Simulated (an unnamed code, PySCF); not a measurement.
System: trifluoromethane, CHF3 (charge 0, singlet). SMILES: FC(F)F
Geometry: optimised at B3LYP-D3(BJ)/def2-TZVP (unnamed code).

PBE beside other levels, property by property. Valence correlation only, unless marked. UHF or UKS for open shells. Spin-orbit coupling is left out. Non-relativistic. CBS(X,Y): correlation extrapolated as X^-3; Hartree-Fock from the larger set. The bracket is a focal-point correction in the basis named. Rows marked 298 K are enthalpies with B3LYP-D3(BJ) harmonic zero-point and thermal terms from PySCF. Enthalpies of formation rest on the atoms' values in the G2/97 table (older ones for B and Si), with no core term in the frozen-core levels. Anions need diffuse functions, of which def2-TZVPD holds fewer than the aug- sets. The coupled-cluster column (unnamed code) is a level with limits of its own: (a) RI-MP2/CBS(aug-cc-pVTZ,aug-cc-pVQZ)+[CCSD(T)-MP2]/aug-cc-pVTZ; (b) CCSD(T)/CBS(cc-pVTZ,cc-pVQZ).

```csv
property,PBE/def2-TZVPD (unnamed code),r2SCAN/def2-TZVPD (unnamed code),M06-2X/def2-TZVPD (PySCF),wB97X-V/def2-TZVPD (unnamed code),coupled cluster,measured
"C-H bond dissociation enthalpy, 298 K, to F[C](F)F + H atom (kcal/mol)",99.9,99.9,104.9,104.6,107.7 (a),-
"deprotonation enthalpy (C-H bond), 298 K, to F[C-](F)F + H+ (kcal/mol)",374.2,379.4,378.6,379.2,379.8 (a),-
enthalpy of formation at 298 K by atomisation (kcal/mol),-187.0,-169.7,-169.5,-168.0,-167.6 (b),-166.3
"C-F bond dissociation enthalpy, 298 K, to F[CH]F + F atom (kcal/mol)",127.8,123.1,127.2,126.0,128.6 (a),-
```

Measured values: Active Thermochemical Tables 1.112 (ions: stationary electron), as tabulated in the package chemicals; they hold spin-orbit effects, which all levels lack, and core correlation, which the frozen-core levels lack.

As the rows show:
- C-H bond dissociation enthalpy, 298 K, to F[C](F)F + H atom: PBE lies 7.8 kcal/mol below coupled cluster.
- deprotonation enthalpy (C-H bond), 298 K, to F[C-](F)F + H+: PBE lies 5.6 kcal/mol below coupled cluster.
- enthalpy of formation at 298 K by atomisation: PBE lies 20.7 kcal/mol below the measured value.
- C-F bond dissociation enthalpy, 298 K, to F[CH]F + F atom: PBE lies 0.8 kcal/mol below coupled cluster.
